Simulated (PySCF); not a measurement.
Caution: the restricted solution is unstable towards spin-unrestricted or complex orbitals, so a lower solution exists.

Z-matrix (Å, degrees):
```
O
H 1 1.0414
```
Charge +1, spin multiplicity 1.

Q: What is the computed HOMO, HOMO–LUMO gap, total energy and LUMO (B3LYP-D3(BJ)/def2-TZVP run with PySCF)?

A: 
```yaml
HOMO: -23.15 eV
HOMO–LUMO gap: 2.41 eV
total_energy: -2045.57 eV
LUMO: -20.74 eV
```
